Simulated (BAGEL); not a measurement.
**CH4ClSi (SMILES [SiH2]CCl) at ROHF/6-31G(d) (density fitting with qzvpp-jkfit, spherical functions)**

What is the vertical doublet–quartet gap of CH4ClSi at ROHF/6-31G* (density fitting with qzvpp-jkfit, spherical functions)? 

The calculation is run with BAGEL 1.2.2.

### 1 The molecule

CH4ClSi: 7 atoms, total charge 0, spin state doublet. As SMILES, `[SiH2]CCl`. Geometry: relaxed at GFN2-xTB. This is one conformer, not always the lowest.

Bond lengths: Si1–C2 1.907 Å, C2–Cl3 1.791 Å, Si1–H4 1.453 Å, Si1–H5 1.458 Å, C2–H6 1.088 Å, C2–H7 1.090 Å. Angles: Si1–C2–Cl3 109.2°, Si1–C2–H6 113.5°, Si1–C2–H7 112.5°, Cl3–C2–H6 106.7°, Cl3–C2–H7 106.2°, C2–Si1–H4 111.2°, C2–Si1–H5 109.9°, H6–C2–H7 108.3°, H4–Si1–H5 116.2°.

### 2 The energy at ROHF/6-31G(d) (density fitting with qzvpp-jkfit, spherical functions)

input.json

```json
{ "bagel": [

{
  "title": "molecule",
  "basis": "6-31gs.json",
  "df_basis": "qzvpp-jkfit",
  "angstrom": "true",
  "geometry": [
    { "atom": "Si", "xyz": [      -0.545550,       0.186730,      -1.006000 ] },
    { "atom": "C", "xyz": [       0.561640,      -0.080140,       0.523650 ] },
    { "atom": "Cl", "xyz": [       0.748560,      -1.837440,       0.815800 ] },
    { "atom": "H", "xyz": [      -1.797100,      -0.541410,      -0.881770 ] },
    { "atom": "H", "xyz": [      -0.656700,       1.611140,      -1.294190 ] },
    { "atom": "H", "xyz": [       1.563960,       0.327040,       0.409970 ] },
    { "atom": "H", "xyz": [       0.125200,       0.334090,       1.432550 ] }
  ]
},

{
  "title": "rohf",
  "nopen": 1
},

{
  "title": "print",
  "file": "orbitals.molden",
  "orbitals": "true"
}

]}
```

The basis set 6-31G* is read from a file made from the Basis Set Exchange's data (not shown).

On the command line:

```bash
BAGEL_NUM_THREADS=1 BAGEL input.json > input.out
```

Log:

```text
* using 1 threads per process

  ===============================================================
  ===============================================================

  *** Geometry ***

  { "atom" : "Si", "xyz" : [     -1.030940,      0.352869,     -1.901064 ] },
  { "atom" : "C", "xyz" : [      1.061346,     -0.151443,      0.989555 ] },
  { "atom" : "Cl", "xyz" : [      1.414573,     -3.472258,      1.541639 ] },
  { "atom" : "H", "xyz" : [     -3.396027,     -1.023117,     -1.666304 ] },
  { "atom" : "H", "xyz" : [     -1.240983,      3.044613,     -2.445665 ] },
  { "atom" : "H", "xyz" : [      2.955456,      0.618016,      0.774731 ] },
  { "atom" : "H", "xyz" : [      0.236594,      0.631339,      2.707127 ] },

  Number of auxiliary basis functions:      403

  Since a DF basis is specified, we compute 2- and 3-index integrals:
    o Being stored without compression. Storage requirement is 0.011 GB

  Number of basis functions:       58
  Number of electrons      :       41

    * METHOD: MOLECULE                             0.15

  *** Open-shell HF ***

  === Nuclear Repulsion ===
   132.9988306488

      * DIIS with orbital gradients will be used.

  === ROHF iteration (6-31gs.json) ===
      0       -788.48307996          0.02060151           0.06
      1       -788.53468222          0.00578793           0.06
      2       -788.53977487          0.00198215           0.06
      3       -788.54060555          0.00073018           0.06
      4       -788.54077524          0.00021585           0.06
      5       -788.54081238          0.00007119           0.06
      6       -788.54082622          0.00002113           0.06
      7       -788.54083018          0.00000707           0.06
      8       -788.54083099          0.00000242           0.06
      9       -788.54083126          0.00000075           0.06
     10       -788.54083138          0.00000030           0.06
     11       -788.54083140          0.00000012           0.06
     12       -788.54083140          0.00000004           0.06
     13       -788.54083140          0.00000001           0.06
     14       -788.54083140          0.00000001           0.06
    * SCF iteration converged.

    * S^2 (ROHF) is 0.7500

    * Permanent dipole moment:
           (    0.111615,    -0.840943,     0.084083) a.u.

    * METHOD: ROHF                                 0.99

    * METHOD: PRINT                                0.01

  ===============================================================
```

It took 1.3 s on 1 thread of Arm Neoverse V1, shared host; peak memory 0.083 GiB.

### 3 The quartet, same level

input.json

```json
{ "bagel": [

{
  "title": "molecule",
  "basis": "6-31gs.json",
  "df_basis": "qzvpp-jkfit",
  "angstrom": true,
  "geometry": [
    { "atom": "Si", "xyz": [   -0.545550,    0.186730,   -1.006000 ] },
    { "atom": "C", "xyz": [    0.561640,   -0.080140,    0.523650 ] },
    { "atom": "Cl", "xyz": [    0.748560,   -1.837440,    0.815800 ] },
    { "atom": "H", "xyz": [   -1.797100,   -0.541410,   -0.881770 ] },
    { "atom": "H", "xyz": [   -0.656700,    1.611140,   -1.294190 ] },
    { "atom": "H", "xyz": [    1.563960,    0.327040,    0.409970 ] },
    { "atom": "H", "xyz": [    0.125200,    0.334090,    1.432550 ] }
  ]
},
{
  "title": "rohf",
  "nopen": 3
},
{
  "title": "print",
  "file": "orbitals.molden",
  "orbitals": true
}

]}
```

The basis set 6-31G* is read from a file made from the Basis Set Exchange's data (not shown).

On the command line:

```bash
BAGEL_NUM_THREADS=1 BAGEL input.json > input.out
```

Log:

```text
* using 1 threads per process

  ===============================================================
  ===============================================================

  *** Geometry ***

  { "atom" : "Si", "xyz" : [     -1.030940,      0.352869,     -1.901064 ] },
  { "atom" : "C", "xyz" : [      1.061346,     -0.151443,      0.989555 ] },
  { "atom" : "Cl", "xyz" : [      1.414573,     -3.472258,      1.541639 ] },
  { "atom" : "H", "xyz" : [     -3.396027,     -1.023117,     -1.666304 ] },
  { "atom" : "H", "xyz" : [     -1.240983,      3.044613,     -2.445665 ] },
  { "atom" : "H", "xyz" : [      2.955456,      0.618016,      0.774731 ] },
  { "atom" : "H", "xyz" : [      0.236594,      0.631339,      2.707127 ] },

  Number of auxiliary basis functions:      403

  Since a DF basis is specified, we compute 2- and 3-index integrals:
    o Being stored without compression. Storage requirement is 0.011 GB

  Number of basis functions:       58
  Number of electrons      :       41

    * METHOD: MOLECULE                             0.15

  *** Open-shell HF ***

  === Nuclear Repulsion ===
   132.9988306488

      * DIIS with orbital gradients will be used.

  === ROHF iteration (6-31gs.json) ===
      0       -788.20184778          0.02117637           0.06
      1       -788.26555045          0.00901790           0.06
      2       -788.27895917          0.00439925           0.06
      3       -788.28411389          0.00251458           0.06
      4       -788.28869836          0.00196530           0.06
      5       -788.29271386          0.00168959           0.06
      6       -788.29653676          0.00092255           0.06
      7       -788.29754180          0.00045476           0.06
      8       -788.29769567          0.00028933           0.06
      9       -788.29784101          0.00017107           0.06
[... 22 lines of this table left out ...]
     32       -788.29797179          0.00000003           0.06
     33       -788.29797179          0.00000002           0.06
     34       -788.29797179          0.00000001           0.06
     35       -788.29797179          0.00000001           0.06
    * SCF iteration converged.

    * S^2 (ROHF) is 3.7500

    * Permanent dipole moment:
           (   -0.057569,    -0.092117,    -0.180471) a.u.

    * METHOD: ROHF                                 2.28

    * METHOD: PRINT                                0.01

  ===============================================================
```

Wall time 2.6 s (1 thread of Arm Neoverse V1, shared host); peak memory 0.083 GiB.

### 4 What came out

Level: ROHF/6-31G* (density fitting with qzvpp-jkfit, spherical functions).

| quantity | value |
| --- | --- |
| doublet: total energy | -788.54083 Eh |
| doublet: dipole moment | 2.17 D |
| doublet: ⟨S²⟩ | 0.750 |
| quartet: total energy | -788.29797 Eh |
| quartet: dipole moment | 0.54 D |
| quartet: ⟨S²⟩ | 3.750 |
| vertical energy of the quartet above the doublet | 6.609 eV |

At this shape the quartet lies 6.61 eV (152 kcal/mol) above the doublet.
